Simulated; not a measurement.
Input (RI-MP2/aug-cc-pVQZ):
A basis named .json is the Basis Set Exchange file of that set.

Input:
```yaml
crystal:
  periodic: [false, false, false]
  atoms:
    - {symbol: B, position_ang: [-0.00000000, -0.00000000, 0.00000000]}
    - {symbol: F, position_ang: [0.01679907, 1.31515438, 0.03157775]}
    - {symbol: F, position_ang: [1.13083137, -0.67238813, -0.00500122]}
    - {symbol: F, position_ang: [-1.14763045, -0.64276625, -0.02657653]}
basis:
  gaussian:
    orbitals: aug-cc-pVQZ
    fitting: {mean_field: def2-universal-jkfit, correlation: aug-cc-pVQZ-RIFIT.json}
total_charge: 1
magnetization: {spin_polarized: true, initial_magnetization: 1}
correlation: {method: mp2, electrons: outside_noble_gas}
```

End of the output:

```
integrals: 0.38 GiB planned
306 factors; integrals over basis functions are off by at most 1.4e0 eV
mean field: 0.93 GiB planned
mean field evaluation 1: about -8779.3448 eV, gradient 3.3e1 eV
mean field evaluation 2: about -8781.6196 eV, gradient 1.8e1 eV
mean field evaluation 4: about -8782.4238 eV, gradient 6.0e-1 eV
mean field evaluation 8: about -8782.4278 eV, gradient 8.3e-2 eV
mean field evaluation 16: about -8783.6623 eV, gradient 3.3e-2 eV
mean field evaluation 32: about -8781.3926 eV, gradient 3.6e0 eV
mean field evaluation 64: about -8783.5032 eV, gradient 6.1e-1 eV
mean field evaluation 96: about -8783.2246 eV, gradient 1.1e-3 eV
mean field -8783.66229564 eV, -322.7936355845 hartree, gradient 2.3e-6 eV, S^2 0.755956; 14 other end points of the search recorded, 0 dependent functions left out
4 core orbitals not correlated
672 factors; their error is unknown
reference -8783.66229564 eV, -322.7936355845 hartree; 12, 11 occupied and 304, 305 virtual orbitals, 672 factors
second order -23.41259709 eV of doubles, -0.00000000 eV of singles
Total energy: -8807.07489273 eV, -323.6540326581 hartree
```

This state (charge 1, doublet) is run at the relaxed geometry of the species with charge 0 and multiplicity 1.
